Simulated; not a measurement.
Two isomers of C2H3NO: A = `COC#N`, B = `NC=C=O`.

Gas-phase electronic energies from the program, PBE0-D4/def2-TZVP geometries. CCSD(T)/CBS is the MP2 limit (def2-TZVPP, def2-QZVPP) plus CCSD(T) − MP2 in def2-TZVPP, frozen cores. Functionals use def2-TZVPP. Each species was taken in one conformer, which may not be the lowest.

**Question.** Which isomer does CCSD(T)/CBS put lower? Give the gap. (Estimate.)

**Answer.** The calculation gave: A, by 1.8 kcal/mol.

**Question.** Give E(B) − E(A) in kcal/mol with HF/def2-TZVPP, LDA (SPW92), B2PLYP, r2SCAN-D4, CCSD(T)/def2-TZVPP, PBE-D4, PBE0-D4. (Best estimate.)

**Answer.** The program gave: HF/def2-TZVPP 5.6, LDA (SPW92) -6.8, B2PLYP 1.3, r2SCAN-D4 -2.5, CCSD(T)/def2-TZVPP 3.2, PBE-D4 -4.2, PBE0-D4 -2.8. The order is the other way round with LDA (SPW92), r2SCAN-D4, PBE-D4, PBE0-D4.

**Question.** Does the order hold for the free energy at 298.15 K (harmonic terms from PBE0-D4)? (Best estimate.)

**Answer.** The program gave: Yes: G(B) − G(A) = +1.4 kcal/mol, for one conformer each.

Largest T1 diagnostic: 0.015.

Leaving LDA and LC-ωPBE aside and taking each functional with its dispersion term where it has one, the values spread over 5.5 kcal/mol, from PBE-D4 to B2PLYP. LDA lies −2.7 kcal/mol from PBE without D4. From r2SCAN to r2SCAN0 (25 % exact exchange), in def2-TZVPP and without D4, E(B) − E(A) moves by +0.8 kcal/mol.

Wall-clock times of runs on species here (7 atoms): PBE-D4/def2-TZVPP single point (2 runs), 0.85 to 1.4 s each; PBE0-D4/def2-TZVPP single point (2 runs), 0.9 to 1.4 s each; PBE0-D4/def2-TZVP relaxation (2 runs), 9 to 15 s each; PBE0-D4/def2-TZVP vibrational analysis (2 runs), 31 to 47 s each. They ran on 2 threads of Arm Neoverse V2 or Intel Xeon Platinum 8581C. The hosts were shared, so the times are rough. The program was a development build.
